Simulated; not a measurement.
Geometry (Å), basis cc-pwCVTZ:
```xyz
5

C     -0.01834    -0.04096    -1.20036
C      0.00307     0.01730     0.18214
N      0.02262     0.11861     1.35580
H      0.88545    -0.36827    -1.70388
H     -0.95215    -0.32001    -1.67745
```

Output of a run of the program:

```
Functional definition: HF
integrals: 0.40 GiB planned
924 factors; integrals over basis functions are off by at most 1.1e-3 eV
mean field: 0.37 GiB planned
mean field evaluation 1: about -3572.4052 eV, gradient 2.5e1 eV
mean field evaluation 2: about -3572.4075 eV, gradient 2.5e1 eV
mean field evaluation 4: about -3574.1145 eV, gradient 4.1e0 eV
mean field evaluation 8: about -3574.1751 eV, gradient 1.7e-1 eV
mean field evaluation 16: about -3573.6253 eV, gradient 1.6e1 eV
mean field -3574.17553113 eV, -131.3485281057 hartree, gradient 2.9e-6 eV, S^2 0.000000; 0 other end points of the search recorded, 0 dependent functions left out
reference -3574.17553113 eV, -131.3485281057 hartree; 11, 11 occupied and 146, 146 virtual orbitals, 924 factors
second order -18.29052170 eV of doubles, -0.00000000 eV of singles
coupled cluster: 0.87 GiB planned
cycle   1  -18.08305898 eV  change    2.1e-1 eV  update   1.0e-1
cycle   2  -18.54944589 eV  change   -4.7e-1 eV  update   3.1e-2
cycle   3  -18.64345125 eV  change   -9.4e-2 eV  update   1.4e-2
cycle   4  -18.63465489 eV  change    8.8e-3 eV  update   3.3e-3
cycle   5  -18.63544982 eV  change   -7.9e-4 eV  update   1.3e-3
cycle   6  -18.63592091 eV  change   -4.7e-4 eV  update   3.6e-4
cycle   7  -18.63578206 eV  change    1.4e-4 eV  update   1.3e-4
cycle   8  -18.63573499 eV  change    4.7e-5 eV  update   5.1e-5
cycle   9  -18.63573153 eV  change    3.5e-6 eV  update   2.1e-5
perturbative correction -0.79654185 eV, -0.0292723729 hartree
Total energy: -3593.60780450 eV, -132.0626509807 hartree
```

### Question
Write an input that produces this run.

### Answer
Several could match; the one computed here: 
```yaml
crystal:
  periodic: [false, false, false]
  atoms:
    - {symbol: C, position_ang: [-0.01834054, -0.04095923, -1.20035978]}
    - {symbol: C, position_ang: [0.00307410, 0.01730012, 0.18214472]}
    - {symbol: N, position_ang: [0.02261523, 0.11860536, 1.35580394]}
    - {symbol: H, position_ang: [0.88544576, -0.36826819, -1.70388387]}
    - {symbol: H, position_ang: [-0.95215375, -0.32001471, -1.67745335]}
basis:
  gaussian:
    orbitals: cc-pwCVTZ.json
total_charge: -1
magnetization: {spin_polarized: false}
correlation: {method: ccsd_t, frozen_orbitals: {C: 0, H: 0, N: 0}}
``` A basis named .json is the Basis Set Exchange file of that set.

Keys are those of the program.
